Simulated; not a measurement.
Reaction: C2H2 (acetylene, SMILES C#C) → C2H2+ (parent SMILES C#C, doublet) + e-
Each species at its own B3LYP-D3(BJ)/def2-TZVP minimum.

Wanted: adiabatic ionisation energy (0 K, harmonic B3LYP-D3(BJ) zero-point energies), in eV. Radicals and triplets start from unrestricted determinants; spin-orbit coupling is neglected. CBS(X,Y): correlation extrapolated as X^-3, Hartree-Fock from the larger set (Q,5: extrapolated as (X+1)exp(-9√X)). A bracket is a step between two methods taken in the basis named. Functionals run without relativity, which enters their misses. Double hybrids freeze cores in their MP2 part. 'core' is core correlation in cc-pwCVTZ, 'X2C' scalar relativity in cc-pVTZ-DK, both at CCSD(T).

Measured: 11.40 eV (CCCBDB table in ASE).

### Question
What does PBE/def2-TZVPD give here, and how do the other levels compare?

### Answer
PBE gives 11.23 eV, 0.17 eV below it. Errors of the others: r2SCAN/def2-TZVPD -0.29; B2PLYP/def2-TZVPD -0.16; CCSD(T)/CBS(cc-pVQZ,cc-pV5Z) + core + X2C 0.01; CCSD(T)/CBS(cc-pVQZ,cc-pV5Z) + [CCSDT(Q) - CCSD(T)]/cc-pVTZ + [CCSDTQ - CCSDT(Q)]/cc-pVDZ + core + X2C 0.00 eV. Nearer than PBE: B2PLYP/def2-TZVPD, CCSD(T)/CBS(cc-pVQZ,cc-pV5Z) + core + X2C, CCSD(T)/CBS(cc-pVQZ,cc-pV5Z) + [CCSDT(Q) - CCSD(T)]/cc-pVTZ + [CCSDTQ - CCSDT(Q)]/cc-pVDZ + core + X2C.
